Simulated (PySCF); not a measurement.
**doublet [CH4S2]+: levels of theory compared**

Aim: a comparison of 5 runs (U-revPBE/aug-cc-pVDZ, UBLYP/aug-cc-pVDZ, UPBE/aug-cc-pVDZ, USVWN5/aug-cc-pVDZ, UTPSS/aug-cc-pVDZ) of doublet [CH4S2]+. The job is set up through a Python script.

Program for the calculation: PySCF 2.14.0.

2 further runs of the same task are left out: 2 set aside as unsound or not needed. Runs told in other sessions of the task aren't counted.

### 1 The system as given

[CH4S2]+ has 7 atoms, charge +1, and is taken as a doublet. As SMILES of the parent species, `CSS`. Geometry: relaxed at PBE0-D4/def2-TZVP. This is one conformer, not always the lowest. That shape belongs to the parent species and isn't relaxed for this state.

Bond lengths: C1–S2 1.802 Å, S2–S3 2.037 Å, C1–H4 1.090 Å, C1–H5 1.089 Å, C1–H6 1.093 Å, S3–H7 1.349 Å. Angles: C1–S2–S3 103.0°, S2–C1–H4 111.1°, S2–C1–H5 110.8°, S2–C1–H6 106.0°, S2–S3–H7 99.3°, H4–C1–H5 110.4°, H4–C1–H6 109.2°, H5–C1–H6 109.3°.

### 2 A single-point energy at U-revPBE/aug-cc-pVDZ (run 1)

The input, input.py:

```python
from pyscf import gto, dft

system = gto.M(
    atom='''
C     -1.431845     1.003445    -0.480935
S      0.776111     0.592240     2.079833
S      3.663990    -1.345674     0.430480
H     -2.211924    -0.804267    -1.084892
H     -0.539139     1.963992    -2.067549
H     -2.952697     2.184901     0.264184
H      2.811157    -3.723138     0.772142
''',
    verbose=3,
    charge=1,
    spin=1,
    basis='aug-cc-pvdz',
    unit='bohr',
    max_memory=1860,
)

myscf = dft.UKS(system, xc='revpbe')
myscf.conv_tol = 1e-10
myscf.grids.level = 5
myscf.kernel()
if not myscf.converged:
    myscf = myscf.newton().run(myscf.mo_coeff, myscf.mo_occ)

e_final = myscf.e_tot
print(f'total energy: {e_final:.8f} hartree')
```

Started as:

```sh
$ OMP_NUM_THREADS=1 python input.py
```

What it wrote:

```text
WARN: HOMO -0.258460068337439 >= LUMO -0.258460068337441

converged SCF energy = -836.420165834039  <S^2> = 0.75246903  2S+1 = 2.0024675
total energy: -836.42016583 hartree
```

Run time: 48 s. Hardware: 1 thread of Arm Neoverse V2, shared host; peak memory 0.63 GiB.

### 3 A single-point energy at UBLYP/aug-cc-pVDZ (run 2)

The input, mol.xyz:

```xyz
7
CH4S2
C     -0.757700     0.531000    -0.254500
S      0.410700     0.313400     1.100600
S      1.938900    -0.712100     0.227800
H     -1.170500    -0.425600    -0.574100
H     -0.285300     1.039300    -1.094100
H     -1.562500     1.156200     0.139800
H      1.487600    -1.970200     0.408600
```

The input, input.py:

```python
from pyscf import gto, dft

mol = gto.Mole()
mol.atom = 'mol.xyz'
mol.basis = 'aug-cc-pvdz'
mol.verbose = 3
mol.charge = 1
mol.max_memory = 1860
mol.spin = 1
mol.build()

ks = dft.UKS(mol, xc='blyp')
ks.conv_tol = 1e-10
ks.grids.level = 5
ks.kernel()
if not ks.converged:
    ks = ks.newton().run(ks.mo_coeff, ks.mo_occ)

e_tot = ks.e_tot
print('Final energy', e_tot)
```

Started as:

```sh
$ OMP_NUM_THREADS=1 python input.py
```

What it wrote:

```text
WARN: HOMO -0.251520895635732 >= LUMO -0.251520895635731

converged SCF energy = -836.541865103247  <S^2> = 0.75207555  2S+1 = 2.0020745
Final energy -836.5418651032475
```

Wall time 48 s (1 thread of Arm Neoverse V2, shared host); peak memory 0.63 GiB.

### 4 The energy at UPBE/aug-cc-pVDZ (run 3)

The input, input.py:

```python
from pyscf import gto, dft

mol = gto.M(
    atom='''
C   -0.757700   0.531000  -0.254500
S    0.410700   0.313400   1.100600
S    1.938900  -0.712100   0.227800
H   -1.170500  -0.425600  -0.574100
H   -0.285300   1.039300  -1.094100
H   -1.562500   1.156200   0.139800
H    1.487600  -1.970200   0.408600
''',
    max_memory=1860,
    charge=1,
    basis='aug-cc-pvdz',
    spin=1,
    verbose=3,
)

mf = dft.UKS(mol)
mf.xc = 'pbe'
mf.grids.level = 5
mf.conv_tol = 1e-10
mf.kernel()
if not mf.converged:
    mf = mf.newton().run(mf.mo_coeff, mf.mo_occ)

energy = mf.e_tot
print('E = %.10f Eh' % energy)
```

Started as:

```sh
$ OMP_NUM_THREADS=1 python input.py
```

What it wrote:

```text
WARN: HOMO -0.259430924770815 >= LUMO -0.259430924770816

converged SCF energy = -836.172976080849  <S^2> = 0.75224348  2S+1 = 2.0022422
E = -836.1729760808 Eh
```

Run time: 48 s. Hardware: 1 thread of Arm Neoverse V2, shared host; peak memory 0.63 GiB.

Run 4 isn't shown in full; the table further down has it.

### 5 A single-point energy at UTPSS/aug-cc-pVDZ (run 5)

The input, run.py:

```python
from pyscf import gto, dft

system = gto.M(
    atom='''
C     -0.757700     0.531000    -0.254500
S      0.410700     0.313400     1.100600
S      1.938900    -0.712100     0.227800
H     -1.170500    -0.425600    -0.574100
H     -0.285300     1.039300    -1.094100
H     -1.562500     1.156200     0.139800
H      1.487600    -1.970200     0.408600
''',
    verbose=4,
    basis='aug-cc-pvdz',
    spin=1,
    charge=1,
    max_memory=1860,
)

mf = dft.UKS(system, xc='tpss')
mf.conv_tol = 1e-10
mf.grids.level = 5
mf.kernel()
if not mf.converged:
    mf = mf.newton().run(mf.mo_coeff, mf.mo_occ)

energy = mf.e_tot
print(f'total energy: {energy:.8f} hartree')
```

Started as:

```sh
$ OMP_NUM_THREADS=1 python run.py
```

What it wrote:

```text
PySCF version 2.14.0

[... 118 lines left out ...]
converged SCF energy = -836.627547418976  <S^2> = 0.75348519  2S+1 = 2.0034822
total energy: -836.62754742 hartree
```

Wall time 2 min (1 thread of Arm Neoverse V2, shared host); peak memory 0.69 GiB.

### 6 All runs side by side

| run | level | energy (Eh) | HOMO energy (eV) | LUMO energy (eV) | ⟨S²⟩ | wall time |
| --- | --- | --- | --- | --- | --- | --- |
| 1 | U-revPBE/aug-cc-pVDZ | -836.420166 | -12.42 | -12.23 | 0.752 | 48 s |
| 2 | UBLYP/aug-cc-pVDZ | -836.541865 | -12.32 | -12.16 | 0.752 | 48 s |
| 3 | UPBE/aug-cc-pVDZ | -836.172976 | -12.46 | -12.28 | 0.752 | 48 s |
| 4 | USVWN5/aug-cc-pVDZ | -833.441360 | -12.58 | -12.48 | 0.751 | 46 s |
| 5 | UTPSS/aug-cc-pVDZ | -836.627547 | -12.51 | -12.24 | 0.753 | 2 min |

### 7 Summary of results

| quantity | value |
| --- | --- |
| run 5: total energy | -836.62755 Eh |
| run 5: HOMO energy (highest over α and β) | -12.51 eV |
| run 5: LUMO energy (lowest over α and β) | -12.24 eV |
| run 5: ⟨S²⟩ | 0.753 |

**Reading.** Totals of different functionals can't be ranked against each other. All runs together took 5.1 min, the longest 2 min.
